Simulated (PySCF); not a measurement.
Calculated molecular-ion clusters (M+•, centroid m/z and relative intensity) of several compounds:

1. 101.9979 (100.0), 103.0001 (4.0), 103.9950 (32.0), 104.9972 (1.3)
2. 178.0296 (100.0), 179.0301 (19.8), 180.0273 (12.0), 181.0278 (1.6), 182.0251 (0.5)
3. 140.0080 (100.0), 141.0114 (4.4), 142.0126 (0.5)
4. 78.0212 (100.0), 79.0237 (5.1)

Lines and terms under 0.3 % are left out. Candidates, as SMILES:
A. `Clc1cc[nH]n1`
B. `O[Si@@H](O[SiH3])[C@H]([SiH3])C1CC1`
C. `N#C/C=C\C#N`
D. `FC(F)(F)[C@@H]1C(CO1)=O`

Problem. Match clusters and compounds, and give each formula.

Solution. 
1 = A, C3H3ClN2, monoisotopic mass of the neutral 101.9985 u; relative to that species, one 13C gives 3.2 % at +1, one 15N gives 0.7 % at +1 and one 37Cl gives 32.0 % at +2.
2 = B, C4H14O2Si3, monoisotopic mass of the neutral 178.0302 u; relative to that species, one 29Si gives 15.2 % at +1, one 13C gives 4.3 % at +1, one 30Si gives 10.0 % at +2 and one 18O gives 0.4 % at +2.
3 = D, C4H3F3O2, monoisotopic mass of the neutral 140.0085 u; relative to that species, one 13C gives 4.3 % at +1 and one 18O gives 0.4 % at +2.
4 = C, C4H2N2, monoisotopic mass of the neutral 78.0218 u; relative to that species, one 13C gives 4.3 % at +1 and one 15N gives 0.7 % at +1.

Problem. What is the mean mass of the whole cluster 2, and how does it compare with the molar mass?

Solution. 178.409 u over all lines, faint ones too (the ion lacks one electron, 0.0005 u); standard atomic weights give 178.409 g/mol for C4H14O2Si3.

Problem. Give the exact less the nominal mass of each, in mDa.

Solution. C3H3ClN2 -1.5, C4H14O2Si3 +30.2, C4H2N2 +21.8, C4H3F3O2 +8.5 (neutral, monoisotopic).

Abundances used (%; other tables differ somewhat): 35Cl 75.78, 37Cl 24.22; 12C 98.93, 13C 1.07; 14N 99.632, 15N 0.368; 1H 99.9885, 2H 0.0115; 16O 99.757, 17O 0.038, 18O 0.205; 28Si 92.2297, 29Si 4.6832, 30Si 3.0872.

Run times: 4 timed runs behind this (inputs of 8 to 23 atoms) took 14 to 44 s of wall time each, on one thread of Arm Neoverse N1 (where recorded). Some hosts were shared with other jobs, which can slow a run.
